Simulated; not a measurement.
# Abstraction of H: C3H8 + BF2 → C3H7 + BHF2

Species: C3H8 (propane) `CCC`, singlet; BF2 `F[B]F`, doublet; C3H7 (methylethyl) `C[CH]C`, doublet; BHF2 `FBF`, singlet. A radical takes H: the energy is the difference in strength between the C–H bond broken and the B–H bond made.

Shapes, held fixed at every level: PBE0-D4/def2-TZVP. Programs: an electronic-structure code. The zero-point and thermal change to 298 K, harmonic and unscaled (PBE0-D4/def2-TZVP), is -10.3 kJ/mol.

```json
{"level": "MP2/def2-TZVPP", "kind": "perturbation theory", "ΔH(298 K) (kJ/mol)": "-31.7", "less CCSD(T)/CBS estimate": "+12.0", "core time (sum over the molecules)": "–"}
{"level": "HF/def2-SVP", "kind": "Hartree–Fock", "ΔH(298 K) (kJ/mol)": "-64.0", "less CCSD(T)/CBS estimate": "-20.3", "core time (sum over the molecules)": "–"}
{"level": "r2SCAN-D4/def2-TZVPP", "kind": "meta-GGA", "ΔH(298 K) (kJ/mol)": "-46.9", "less CCSD(T)/CBS estimate": "-3.2", "core time (sum over the molecules)": "27 s"}
{"level": "wB97M-V/def2-TZVPP", "kind": "range-separated hybrid", "ΔH(298 K) (kJ/mol)": "-49.9", "less CCSD(T)/CBS estimate": "-6.2", "core time (sum over the molecules)": "51 s"}
{"level": "wB97X-V/def2-TZVPP", "kind": "range-separated hybrid", "ΔH(298 K) (kJ/mol)": "-48.0", "less CCSD(T)/CBS estimate": "-4.3", "core time (sum over the molecules)": "41 s"}
{"level": "CCSD(T)/def2-SVP", "kind": "coupled cluster or CI", "ΔH(298 K) (kJ/mol)": "-46.1", "less CCSD(T)/CBS estimate": "-2.4", "core time (sum over the molecules)": "18 s"}
{"level": "CCSD(T)/CBS estimate", "kind": "coupled cluster or CI", "ΔH(298 K) (kJ/mol)": "-43.7", "less CCSD(T)/CBS estimate": "0.0", "core time (sum over the molecules)": "19 min"}
```

The highest level, CCSD(T)/CBS estimate, gives ΔH(298 K) = -43.7 kJ/mol; the levels span -64.0 to -31.7. The column of differences is taken from that level and isn't an error. No measured value is set beside it here. Open shells run unrestricted. The CBS estimate extrapolates MP2 from def2-TZVPP and def2-QZVPP and adds CCSD(T) − MP2 in the triple-zeta set, cores frozen. Core time is wall time times threads, on shared x86 and Arm servers, and rough.

Wall times with 3 to 11 atoms in the input, where recorded: CCSD(T)/def2-SVP single point (4 runs), 0.4 to 4.9 s each; r2SCAN-D4/def2-TZVPP single point (4 runs), 1.6 to 4.8 s each; wB97X-V/def2-TZVPP single point (4 runs), 2.2 to 7.5 s each; wB97M-V/def2-TZVPP single point (4 runs), 2.8 to 11 s each; CCSD(T)/def2-TZVPP single point (4 runs), 4.1 s to 6.4 min each; PBE0-D4/def2-TZVP vibrational analysis (4 runs), 7 s to 1.7 min each. They ran on 2 threads (processor not recorded). This isn't a like-for-like benchmark. The program was a development build.
